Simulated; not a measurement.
`[NH][SiH2]O` radical. Charge 0, multiplicity 2.

```xyz
7

N     0.950   -0.559    0.934
Si   -0.297   -0.117   -0.198
O     0.101    1.265   -0.978
H     0.844   -1.493    1.334
H    -0.500   -1.127   -1.266
H    -1.533    0.039    0.624
H     0.435    1.992   -0.450
```

Task: What are the harmonic wavenumbers in cm⁻¹ at PBE0-D4/def2-TZVP (finite differences of forces, unscaled)? (An estimate is asked.)

Result: Computed: 176, 282, 337, 505, 712, 735, 768, 833, 915, 927, 973, 2175, 2230, 3497, 3920.

Task: Is this a minimum?

Result: Yes, all 15 modes are real.

Task: Give the ideal-gas thermochemistry at 298.15 K and 1 bar (rigid rotor, harmonic oscillator; point group C1, symmetry number 1).

Result: Zero-point energy 113.6 kJ/mol; H(298) − E = 129.1 kJ/mol; entropy 293.1 J/(mol·K), of which translation 160.4, rotation 97.3, vibration 29.7, electronic 5.8; G(298) − E = 41.7 kJ/mol.

Task: And at 400, 500, 600, 800 and 1000 K?

Result: 
```json
{"T (K)": "400", "H − E (kJ/mol)": "137.8", "S (J/mol/K)": "318.0", "G − E (kJ/mol)": "10.6"}
{"T (K)": "500", "H − E (kJ/mol)": "147.5", "S (J/mol/K)": "339.7", "G − E (kJ/mol)": "-22.3"}
{"T (K)": "600", "H − E (kJ/mol)": "158.1", "S (J/mol/K)": "358.9", "G − E (kJ/mol)": "-57.3"}
{"T (K)": "800", "H − E (kJ/mol)": "181.1", "S (J/mol/K)": "391.9", "G − E (kJ/mol)": "-132.5"}
{"T (K)": "1000", "H − E (kJ/mol)": "205.8", "S (J/mol/K)": "419.5", "G − E (kJ/mol)": "-213.7"}
```

Task: Rotational constants (cm⁻¹)?

Result: 0.7747, 0.2471, 0.2024.

Wall times of runs on this molecule (7 atoms): PBE0-D4/def2-TZVP relaxation, 23 s; PBE0-D4/def2-TZVP vibrational analysis, 76 s. They ran on 2 threads (processor not recorded). The program was a development build.
